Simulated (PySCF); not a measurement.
Gas-phase reaction: 2 (CH3)3SiH + 5 C4H6 (cyclic) ⇌ 2 (CH3)3Si + 4 C5H8 (cyclic)

Computed with PySCF (xtb for GFN2) and rigid-rotor harmonic-oscillator thermochemistry at 1 bar. † marks an energy on the PBE0/def2-TZVP geometry and frequencies; other levels use their own. 6-31G* has spherical d functions here. Open shells (unrestricted): (CH3)3Si (multiplicity 2); the rest are closed-shell singlets. GFN2 has no spin-polarisation term. B3LYP is the form with VWN-RPA correlation. (CH3)3Si: computed as isolated molecules; such fragments, hydroxides, amides, oligomers or adducts are transient or little studied in the gas.

GFN2-xTB gives ΔH°(298 K) = -244 kJ.

Task: What do B3LYP/6-31G*, M06-2X/def2-TZVP†, HF/6-31G* give?

Result: B3LYP/6-31G*: -315 kJ; M06-2X/def2-TZVP†: -319 kJ; HF/6-31G*: -393 kJ. For scale, ΔH°(298 K) is -244 kJ at this level, -296 kJ at ωB97M-V/def2-TZVP†, and runs from -393 to -244 kJ over the 18 levels computed († marks an energy on the PBE0/def2-TZVP geometry).
